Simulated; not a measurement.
Born–Oppenheimer molecular dynamics of BFH$_{5}$P (8 atoms, charge 0, multiplicity 1). It starts at the highest image of a converged band, a first-order saddle point between two minima.

All numbers below come from an electronic-structure code, RKS B3LYP-D4/def2-SVP.

* ensemble: NVE (velocity Verlet)
* time step: 0.5 fs
* steps asked: 200
* starting velocities drawn for: 300 K
* seed: 4229

Frames 2.5 fs apart, positions in Å, forces in eV/Å.

Velocities at 0 fs (Å/ps):

```
B -3.27 3.44 1.95
H 25.14 8.74 -4.89
H 8.41 0.50 1.53
F 1.27 -1.06 -1.04
P 0.34 1.29 -0.19
H 0.77 -8.45 9.35
H -12.13 -14.93 -15.60
H -21.44 -42.51 14.10
```

```xyz
8
Properties=species:S:1:pos:R:3:forces:R:3 time_fs=0 energy_less_start_eV=0.000 T=300
B 0.112 -0.293 0.210 0.02 -0.01 0.01
H -0.273 0.369 1.280 -0.01 0.01 -0.02
H 1.250 0.066 0.066 0.01 0.00 0.02
F -0.814 -0.223 -0.779 0.00 0.00 0.01
P 0.391 -2.362 0.939 0.04 0.02 0.00
H -0.821 -2.770 0.306 -0.02 -0.01 0.02
H 1.179 -2.504 -0.237 -0.02 0.00 -0.03
H -0.240 -0.706 1.392 -0.02 -0.01 -0.03
8
Properties=species:S:1:pos:R:3:forces:R:3 time_fs=2.5 energy_less_start_eV=0.050 T=236
B 0.103 -0.284 0.216 0.09 0.34 0.68
H -0.212 0.390 1.268 -0.24 -0.03 -0.01
H 1.268 0.064 0.071 -0.31 -0.34 0.05
F -0.810 -0.226 -0.782 -0.01 -0.03 -0.06
P 0.392 -2.359 0.938 0.17 -0.40 -0.08
H -0.820 -2.791 0.331 -0.11 -0.01 0.06
H 1.146 -2.539 -0.274 -0.15 0.23 0.26
H -0.288 -0.809 1.416 0.55 0.24 -0.89
8
Properties=species:S:1:pos:R:3:forces:R:3 time_fs=5 energy_less_start_eV=0.056 T=229
B 0.096 -0.273 0.225 0.00 0.71 0.67
H -0.167 0.410 1.255 -0.41 0.06 -0.01
H 1.268 0.042 0.078 -0.20 -0.50 -0.04
F -0.807 -0.229 -0.785 0.02 -0.05 -0.06
P 0.393 -2.357 0.938 0.13 -0.82 0.02
H -0.826 -2.813 0.359 -0.11 -0.01 0.12
H 1.106 -2.560 -0.296 -0.13 0.40 0.25
H -0.305 -0.900 1.391 0.70 0.21 -0.95
8
Properties=species:S:1:pos:R:3:forces:R:3 time_fs=7.5 energy_less_start_eV=-0.044 T=357
B 0.088 -0.259 0.237 -0.13 1.16 0.12
H -0.145 0.433 1.242 -0.51 0.12 0.02
H 1.258 -0.009 0.083 0.18 -0.49 -0.20
F -0.804 -0.232 -0.788 0.08 -0.06 0.00
P 0.394 -2.356 0.937 0.04 -1.30 0.30
H -0.837 -2.835 0.394 -0.04 0.01 0.18
H 1.058 -2.559 -0.306 0.01 0.46 -0.04
H -0.282 -0.978 1.313 0.36 0.11 -0.38
8
Properties=species:S:1:pos:R:3:forces:R:3 time_fs=10 energy_less_start_eV=-0.130 T=468
B 0.080 -0.237 0.251 0.06 1.74 -0.72
H -0.154 0.463 1.229 -0.49 0.11 0.05
H 1.258 -0.089 0.075 0.30 -0.36 -0.27
F -0.800 -0.235 -0.791 0.15 -0.06 0.09
P 0.396 -2.358 0.937 0.18 -1.96 0.48
H -0.851 -2.857 0.441 0.02 0.00 0.20
H 1.010 -2.530 -0.318 0.09 0.41 -0.32
H -0.240 -1.049 1.213 -0.30 0.13 0.49
8
Properties=species:S:1:pos:R:3:forces:R:3 time_fs=12.5 energy_less_start_eV=-0.189 T=544
B 0.072 -0.206 0.260 0.53 1.93 -1.27
H -0.191 0.499 1.219 -0.32 0.04 0.00
H 1.273 -0.190 0.053 -0.14 -0.05 -0.13
F -0.796 -0.238 -0.793 0.20 0.00 0.17
P 0.398 -2.363 0.938 0.60 -2.66 0.35
H -0.864 -2.879 0.498 0.04 -0.06 0.15
H 0.966 -2.478 -0.346 -0.04 0.28 -0.23
H -0.215 -1.110 1.141 -0.87 0.51 0.95
8
Properties=species:S:1:pos:R:3:forces:R:3 time_fs=15 energy_less_start_eV=-0.289 T=673
B 0.068 -0.165 0.262 0.76 1.34 -1.33
H -0.246 0.538 1.209 -0.05 0.00 -0.10
H 1.279 -0.293 0.024 -0.58 0.48 0.14
F -0.792 -0.241 -0.795 0.20 0.14 0.19
P 0.401 -2.374 0.939 0.74 -2.48 0.07
H -0.874 -2.906 0.565 0.05 -0.17 0.06
H 0.920 -2.409 -0.388 -0.28 0.09 0.14
H -0.239 -1.142 1.123 -0.84 0.59 0.83
8
Properties=species:S:1:pos:R:3:forces:R:3 time_fs=17.5 energy_less_start_eV=-0.399 T=814
B 0.067 -0.117 0.257 0.36 0.48 -1.08
H -0.305 0.577 1.192 0.22 0.04 -0.17
H 1.253 -0.367 0.003 -0.46 0.94 0.32
F -0.787 -0.244 -0.797 0.14 0.31 0.11
P 0.405 -2.389 0.941 0.21 -1.32 0.05
H -0.881 -2.942 0.635 0.11 -0.24 -0.02
H 0.857 -2.334 -0.422 -0.43 -0.12 0.37
H -0.310 -1.143 1.154 -0.15 -0.09 0.42
8
Properties=species:S:1:pos:R:3:forces:R:3 time_fs=20 energy_less_start_eV=-0.437 T=864
B 0.068 -0.065 0.246 -0.59 -0.01 -0.70
H -0.350 0.619 1.166 0.37 0.10 -0.15
H 1.203 -0.387 0.000 0.29 1.00 0.31
F -0.781 -0.246 -0.798 0.04 0.44 -0.02
P 0.410 -2.407 0.943 -0.52 -0.36 0.38
H -0.882 -2.992 0.705 0.21 -0.26 -0.07
H 0.769 -2.266 -0.436 -0.41 -0.25 0.27
H -0.389 -1.149 1.210 0.61 -0.66 -0.02
8
Properties=species:S:1:pos:R:3:forces:R:3 time_fs=22.5 energy_less_start_eV=-0.492 T=936
B 0.065 -0.013 0.232 -1.28 -0.01 -0.46
H -0.375 0.667 1.132 0.32 0.15 -0.02
H 1.170 -0.348 0.015 0.99 0.72 0.18
F -0.775 -0.246 -0.800 -0.06 0.49 -0.14
P 0.414 -2.426 0.946 -0.91 -0.06 0.78
H -0.869 -3.058 0.770 0.28 -0.25 -0.09
H 0.657 -2.212 -0.434 -0.29 -0.26 -0.01
H -0.435 -1.193 1.266 0.94 -0.78 -0.25
8
Properties=species:S:1:pos:R:3:forces:R:3 time_fs=25 energy_less_start_eV=-0.676 T=1172
B 0.056 0.038 0.214 -0.65 0.06 -0.44
H -0.382 0.723 1.097 0.10 0.16 0.16
H 1.190 -0.267 0.042 0.58 0.50 0.13
F -0.769 -0.245 -0.801 -0.12 0.44 -0.23
P 0.416 -2.445 0.950 -0.65 -0.38 0.71
H -0.840 -3.139 0.830 0.25 -0.23 -0.07
H 0.528 -2.175 -0.432 -0.16 -0.26 -0.09
H -0.427 -1.280 1.309 0.67 -0.30 -0.18
8
Properties=species:S:1:pos:R:3:forces:R:3 time_fs=27.5 energy_less_start_eV=-0.785 T=1312
B 0.044 0.090 0.194 0.59 0.31 -0.23
H -0.383 0.788 1.071 -0.13 0.05 0.17
H 1.242 -0.154 0.076 -0.46 0.31 0.04
F -0.764 -0.242 -0.804 -0.18 0.35 -0.31
P 0.417 -2.465 0.955 0.23 -1.33 -0.04
H -0.797 -3.233 0.886 0.18 -0.16 -0.01
H 0.389 -2.153 -0.434 -0.01 -0.33 0.14
H -0.383 -1.382 1.343 -0.23 0.81 0.24
```

Of the whole run (100 fs, mean temperature of the second half 1638 K): The conserved energy stayed within 0.1 meV per atom of its start (net change 0.077 meV per atom), so the integration is sound. The kinetic energy rose, since the run started high on the potential surface and went downhill. It ends in pieces (BFH2 + H3P), so much of that is their flight and rotation, not heat. A run of 0.1 ps of so small a system gives no equilibrium averages. The orbitals stay closed-shell, which can raise the energy where a bond breaks towards radicals; this wasn't checked here.

Time of the run: 6.5 min on 1 thread of Arm Neoverse V1 (shared host), peak memory 0.12 GiB.
